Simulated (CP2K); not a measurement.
**C2H6S2 (dimethyl disulfide): a chain of runs**

We compute the excited states (SVWN5/TZVP-MOLOPT-PBE-GTH), then the excited states (SVWN5/TZVP-MOLOPT-PBE-GTH), then the vertical excitations (SVWN5/TZVP-MOLOPT-PBE-GTH), then the excited states (SVWN5/TZVP-MOLOPT-PBE-GTH) of C2H6S2 (dimethyl disulfide). The setting varied is the cutoff. 

The calculation is run with CP2K 2026.2.

4 further runs of the same task are left out: 4 set aside as unsound or not needed.

## Step 1: The molecule

C2H6S2 has 10 atoms, charge 0, and is taken as a singlet. As SMILES, `CSSC`. Geometry: relaxed at PBE0-D4/def2-TZVP. This is one conformer, not always the lowest.

Bond lengths: C1–S2 1.805 Å, S2–S3 2.027 Å, S3–C4 1.805 Å, C1–H5 1.090 Å, C1–H6 1.089 Å, C1–H7 1.093 Å, C4–H8 1.093 Å, C4–H9 1.090 Å, C4–H10 1.089 Å. Some angles: C1–S2–S3 103.4°, S2–S3–C4 103.4°, S2–C1–H5 111.3°, S2–C1–H6 110.5°, S2–C1–H7 106.2°, S3–C4–H8 106.2°, S3–C4–H9 111.3°, S3–C4–H10 110.6°, H5–C1–H6 110.3°, H5–C1–H7 109.0°.

## Step 2: The excited states at SVWN5/TZVP-MOLOPT-PBE-GTH (core potential, dipole form LENGTH) (run 5)

run.inp

```
&global
  project_name run
  run_type ENERGY
  print_level MEDIUM
&end global
&force_eval
  method QS
  &dft
    basis_set_file_name BASIS_MOLOPT_UZH
    potential_file_name POTENTIAL_UZH
    charge 0
    multiplicity 1
    &qs
      method GPW
      eps_default 1.0E-10
    &end qs
    &mgrid
      cutoff 350
      rel_cutoff 50
      ngrids 4
    &end mgrid
    &poisson
      periodic NONE
      poisson_solver WAVELET
    &end poisson
    &scf
      scf_guess ATOMIC
      eps_scf 1.0E-06
      max_scf 80
      &diagonalization
        algorithm STANDARD
      &end diagonalization
      &mixing
        method DIRECT_P_MIXING
        alpha 0.4
      &end mixing
    &end scf
    &xc
      &xc_functional
        &lda_x
        &end lda_x
        &lda_c_vwn
        &end lda_c_vwn
      &end xc_functional
    &end xc
    &print
      &moments
        periodic F
        reference COM
        max_moment 1
      &end moments
      &mo ON
        energies T
        occupation_numbers T
        ndigits 6
        &each
          qs_scf 0
        &end each
        add_last NUMERIC
      &end mo
      &hirshfeld OFF
      &end hirshfeld
    &end print
  &end dft
  &subsys
    &cell
      abc [angstrom] 11.8 11.8 11.8
      periodic NONE
    &end cell
    &coord
      C     -1.051300     1.501800    -0.317200
      S      0.740400     1.356700    -0.153900
      S      0.967800    -0.119700     1.216900
      C      0.915200    -1.624600     0.221900
      H     -1.485400     0.595200    -0.738400
      H     -1.506100     1.726500     0.646700
      H     -1.228700     2.332500    -1.004300
      H      1.095800    -2.452600     0.911400
      H     -0.061400    -1.758100    -0.243200
      H      1.696600    -1.608900    -0.536800
    &end coord
    &topology
      &center_coordinates
      &end center_coordinates
    &end topology
    &kind C
      basis_set TZVP-MOLOPT-PBE-GTH-q4
      potential GTH-PBE-q4
    &end kind
    &kind S
      basis_set TZVP-MOLOPT-PBE-GTH-q6
      potential GTH-PBE-q6
    &end kind
    &kind H
      basis_set TZVP-MOLOPT-PBE-GTH-q1
      potential GTH-PBE-q1
    &end kind
  &end subsys
  &properties
    &tddfpt
      nstates 4
      max_iter 50
      convergence [eV] 1.0E-04
      &dipole_moments
        dipole_form LENGTH
      &end dipole_moments
    &end tddfpt
  &end properties
&end force_eval
```

Command:

```bash
$ OMP_NUM_THREADS=2 cp2k.psmp -i run.inp > run.out 2>&1
```

The program printed:

```text
CP2K| version string:                                       CP2K version 2026.2
[...]
 GLOBAL| Method name                                                        CP2K
[...]
 GLOBAL| Run type                                                         ENERGY
[...]
 DFT| Spin restricted Kohn-Sham (RKS) calculation                            RKS
 DFT| Multiplicity                                                             1
[...]
 DFT| Charge                                                                   0
[...]
 FUNCTIONAL| LDA_X:
[...]
 FUNCTIONAL| LDA_C_VWN:
[...]
 QS| Method:                                                                 GPW
[...]
 QS| Density cutoff [a.u.]:                                                175.0
[...]
 QS| Relative density cutoff [a.u.]:                                        25.0
[...]
                             - Atoms:                                         10
[...]
                             - Spherical basis functions:                    104
[...]
 Number of electrons:                                                         26
[...]
     1 P_Mix/Diag. 0.40E+00    1.7     0.73520890       -34.8464681443 -3.48E+01
[...]
    13 DIIS/Diag.  0.87E-06    1.3     0.00000079       -35.1693153514 -1.46E-12
  *** SCF run converged in    13 steps ***
[...]
  Overlap energy of the core charge distribution:               0.00000190716004
  Self energy of the core charge distribution:                -83.44712234185954
  Core Hamiltonian energy:                                     22.00021833483470
  Hartree energy:                                              36.18865219028116
  Exchange-correlation energy:                                 -9.91106544182760
  Total energy:                                               -35.16931535141124
[...]
  Dipole moment [Debye]
    X= -0.1484031E+01 Y= -0.1094298E+01 Z= -0.9320539E+00  Total=      2.0660496
[...]
 TDDFPT|                               1       104        13        91       104
[...]
 TDDFPT|      1       4.70042  -6.0801E-03  1.5379E-01 -1.7080E-01   6.08738E-03
 TDDFPT|      2       4.78729   5.3134E-02  3.9126E-02  3.3499E-02   6.42300E-04
 TDDFPT|      3       6.01036  -6.8694E-02 -4.9823E-02 -4.2986E-02   1.33249E-03
 TDDFPT|      4       6.22654   2.0383E-01 -3.6910E-01  1.0932E-01   2.89436E-02
[...]
 ENERGY| Total FORCE_EVAL ( QS ) energy [hartree]            -35.169315351411235
[...]
```

Wall time 62 s (2 threads of AMD EPYC 9R14 (Zen 4), shared host); peak memory 1 GiB.

The roots found:

| excited state | energy (eV) | strength |
| --- | --- | --- |
| 1 | 4.700 | 0.0061 |
| 2 | 4.787 | 0.0006 |
| 3 | 6.010 | 0.0013 |
| 4 | 6.227 | 0.0289 |

## Step 3: The excited states at SVWN5/TZVP-MOLOPT-PBE-GTH (core potential, dipole form LENGTH) (run 6)

gas.inp

```
&GLOBAL
    PROJECT_NAME gas
    RUN_TYPE ENERGY
    PRINT_LEVEL MEDIUM
&END GLOBAL
&FORCE_EVAL
    METHOD QUICKSTEP
    &DFT
        BASIS_SET_FILE_NAME BASIS_MOLOPT_UZH
        POTENTIAL_FILE_NAME POTENTIAL_UZH
        CHARGE 0
        MULTIPLICITY 1
        &QS
            METHOD GPW
            EPS_DEFAULT 1.0E-10
        &END QS
        &MGRID
            CUTOFF 450
            REL_CUTOFF 50
            NGRIDS 4
        &END MGRID
        &POISSON
            PERIODIC NONE
            POISSON_SOLVER WAVELET
        &END POISSON
        &SCF
            SCF_GUESS ATOMIC
            EPS_SCF 1.0E-06
            MAX_SCF 80
            &DIAGONALIZATION
                ALGORITHM STANDARD
            &END DIAGONALIZATION
            &MIXING
                METHOD DIRECT_P_MIXING
                ALPHA 0.4
            &END MIXING
        &END SCF
        &XC
            &XC_FUNCTIONAL
                &LDA_X
                &END LDA_X
                &LDA_C_VWN
                &END LDA_C_VWN
            &END XC_FUNCTIONAL
        &END XC
        &PRINT
            &MOMENTS
                PERIODIC F
                REFERENCE COM
                MAX_MOMENT 1
            &END MOMENTS
            &MO ON
                ENERGIES T
                OCCUPATION_NUMBERS T
                NDIGITS 6
                &EACH
                    QS_SCF 0
                &END EACH
                ADD_LAST NUMERIC
            &END MO
            &HIRSHFELD OFF
            &END HIRSHFELD
        &END PRINT
    &END DFT
    &SUBSYS
        &CELL
            ABC [angstrom] 11.8 11.8 11.8
            PERIODIC NONE
        &END CELL
        &COORD
            C     -1.051300     1.501800    -0.317200
            S      0.740400     1.356700    -0.153900
            S      0.967800    -0.119700     1.216900
            C      0.915200    -1.624600     0.221900
            H     -1.485400     0.595200    -0.738400
            H     -1.506100     1.726500     0.646700
            H     -1.228700     2.332500    -1.004300
            H      1.095800    -2.452600     0.911400
            H     -0.061400    -1.758100    -0.243200
            H      1.696600    -1.608900    -0.536800
        &END COORD
        &TOPOLOGY
            &CENTER_COORDINATES
            &END CENTER_COORDINATES
        &END TOPOLOGY
        &KIND C
            BASIS_SET TZVP-MOLOPT-PBE-GTH-q4
            POTENTIAL GTH-PBE-q4
        &END KIND
        &KIND S
            BASIS_SET TZVP-MOLOPT-PBE-GTH-q6
            POTENTIAL GTH-PBE-q6
        &END KIND
        &KIND H
            BASIS_SET TZVP-MOLOPT-PBE-GTH-q1
            POTENTIAL GTH-PBE-q1
        &END KIND
    &END SUBSYS
    &PROPERTIES
        &TDDFPT
            NSTATES 4
            MAX_ITER 50
            CONVERGENCE [eV] 1.0E-04
            &DIPOLE_MOMENTS
                DIPOLE_FORM LENGTH
            &END DIPOLE_MOMENTS
        &END TDDFPT
    &END PROPERTIES
&END FORCE_EVAL
```

Command:

```bash
$ OMP_NUM_THREADS=2 cp2k.psmp gas.inp > gas.out
```

The program printed:

```text
CP2K| version string:                                       CP2K version 2026.2
[...]
 GLOBAL| Method name                                                        CP2K
[...]
 GLOBAL| Run type                                                         ENERGY
[...]
 DFT| Spin restricted Kohn-Sham (RKS) calculation                            RKS
 DFT| Multiplicity                                                             1
[...]
 DFT| Charge                                                                   0
[...]
 FUNCTIONAL| LDA_X:
[...]
 FUNCTIONAL| LDA_C_VWN:
[...]
 QS| Method:                                                                 GPW
[...]
 QS| Density cutoff [a.u.]:                                                225.0
[...]
 QS| Relative density cutoff [a.u.]:                                        25.0
[...]
                             - Atoms:                                         10
[...]
                             - Spherical basis functions:                    104
[...]
 Number of electrons:                                                         26
[...]
     1 P_Mix/Diag. 0.40E+00    2.7     0.73520805       -34.8464670988 -3.48E+01
[...]
    13 DIIS/Diag.  0.88E-06    2.0     0.00000079       -35.1693152305 -1.47E-12
  *** SCF run converged in    13 steps ***
[...]
  Overlap energy of the core charge distribution:               0.00000190716004
  Self energy of the core charge distribution:                -83.44712234185954
  Core Hamiltonian energy:                                     22.00022405980358
  Hartree energy:                                              36.18864858358850
  Exchange-correlation energy:                                 -9.91106743922810
  Total energy:                                               -35.16931523053552
[...]
  Dipole moment [Debye]
    X= -0.1484042E+01 Y= -0.1094276E+01 Z= -0.9320528E+00  Total=      2.0660453
[...]
 TDDFPT|                               1       104        13        91       104
[...]
 TDDFPT|      1       4.70043  -6.0781E-03  1.5379E-01 -1.7080E-01   6.08743E-03
 TDDFPT|      2       4.78730   5.3133E-02  3.9120E-02  3.3505E-02   6.42269E-04
 TDDFPT|      3       6.01035  -6.8700E-02 -4.9815E-02 -4.2989E-02   1.33250E-03
 TDDFPT|      4       6.22654   2.0383E-01 -3.6910E-01  1.0933E-01   2.89434E-02
[...]
 ENERGY| Total FORCE_EVAL ( QS ) energy [hartree]            -35.169315230535524
[...]
```

Wall time 98 s (2 threads of AMD EPYC 9R14 (Zen 4), shared host); peak memory 1.6 GiB.

The roots found:

| excited state | energy (eV) | strength |
| --- | --- | --- |
| 1 | 4.700 | 0.0061 |
| 2 | 4.787 | 0.0006 |
| 3 | 6.010 | 0.0013 |
| 4 | 6.227 | 0.0289 |

(Part 1 of 2 ends here.)
